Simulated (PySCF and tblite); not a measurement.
Results of a calculation; reference values are marked as such.
2-methoxyethanol, C₃H₈O₂, numbered as in [CH3:1][O:2][CH2:3][CH2:4][OH:5].

The ensemble was built from 150 distance-geometry starts (ETKDG and KDG, MMFF94s, GFN2-xTB) and rests on PBE0-D3(BJ)/def2-SVP geometries. Energies: CAM-B3LYP-D3(BJ)/def2-TZVP, with GFN2-xTB thermal terms (modes under about 100 cm⁻¹ blended into free rotors). Symmetry numbers and mirror images are counted. Conformers within 3 kcal/mol (GFN2-xTB free energy) were kept, 8 at most. Couplings: B3LYP/pcJ-1 (gas phase; spin-dipole term only for pairs with B, N, F, Si or P). Couplings are for ¹³C, ¹H, ¹⁷O; a prime marks the second kind of pair between the same two sets of atoms. Programs: PySCF with density fitting and tblite.

Torsions listed: C1–O2–C3–C4, O2–C3–C4–O5, C3–C4–O5–H5. Of a mirror pair one member is shown.

| conformer | shape | weight % |
| --- | --- | --- |
| 1 | 174°, -58°, 48° | 91.0 |
| 2 | 82°, 53°, -40° | 6.7 |
| 3 | -178°, 180°, 68° | 1.4 |
| 4 | -82°, 73°, -169° | 0.5 |
| 5 | 77°, -70°, -62° | 0.2 |

Not shown: 3 more, 0.3 % in all.

Give the couplings in each conformer and the averages at 298.15 K (pairs that fast motion interchanges averaged).


| coupling | pairs | 1 | 2 | 3 | average (Hz) |
| --- | --- | --- | --- | --- | --- |
| ¹J(C1,O2) | 1 | 21.9 | 23.8 | 22.9 | 22.0 |
| ¹J(C1,H1) | 3 | 145.6 | 145.7 | 145.0 | 145.6 |
| ³J(C1,H3) | 2 | 2.3 | 8.0 | 2.5 | 2.7 |
| ¹J(O2,C3) | 1 | 21.6 | 22.6 | 23.2 | 21.7 |
| ²J(O2,C4) | 1 | -7.3 | -1.5 | -15.1 | -7.0 |
| ²J(H1,O2) | 3 | -6.6 | -7.0 | -6.7 | -6.6 |
| ²J(O2,H3) | 2 | -3.1 | -9.1 | -3.0 | -3.5 |
| ³J(O2,H4) | 2 | -6.3 | -3.3 | -0.5 | -6.0 |
| ⁴J(O2,H5) | 1 | 1.2 | 1.4 | 0.5 | 1.2 |
| ¹J(C3,C4) | 1 | 41.0 | 38.3 | 44.8 | 40.9 |
| ²J(C3,O5) | 1 | -1.1 | -0.9 | -0.7 | -1.1 |
| ³J(H1,C3) | 3 | 5.7 | 5.6 | 5.8 | 5.7 |
| ¹J(C3,H3) | 2 | 143.4 | 146.1 | 141.9 | 143.6 |
| ²J(C3,H4) | 2 | -0.7 | -0.6 | -3.0 | -0.7 |
| ³J(C3,H5) | 1 | 3.1 | 4.3 | -0.4 | 3.1 |
| ¹J(C4,O5) | 1 | 21.4 | 20.9 | 19.7 | 21.3 |
| ²J(H3,C4) | 2 | -1.2 | 0.1 | -3.7 | -1.2 |
| ¹J(C4,H4) | 2 | 146.1 | 145.1 | 147.2 | 146.1 |
| ²J(C4,H5) | 1 | -3.6 | -3.4 | -3.1 | -3.6 |
| ³J(H3,O5) | 2 | -1.7 | -1.4 | -0.5 | -1.6 |
| ²J(H4,O5) | 2 | -8.7 | -9.0 | -8.8 | -8.7 |
| ¹J(O5,H5) | 1 | -72.0 | -72.0 | -70.2 | -71.9 |
| ²J(H1,H1) | 3 | -11.3 | -11.5 | -11.2 | -11.3 |
| ²J(H3,H3) | 1 | -9.2 | -13.2 | -8.4 | -9.5 |
| ³J(H3,H4) | 2 | 3.1 | 3.5 | 12.7 | 3.2 |
| ³J(H3,H4′) | 2 | 6.7 | 7.1 | 5.9 | 6.7 |
| ⁴J(H3,H5) | 2 | -0.6 | -0.5 | -0.2 | -0.6 |
| ²J(H4,H4) | 1 | -12.8 | -13.2 | -13.0 | -12.8 |
| ³J(H4,H5) | 2 | 8.0 | 7.1 | 10.5 | 8.0 |

For its torsions the set is small; conformers may be missing.

Cost: the run behind this (13 atoms in its input) needed 6.8 min of wall time on one thread of Arm Neoverse V1. The host was shared with other jobs, which can slow a run.
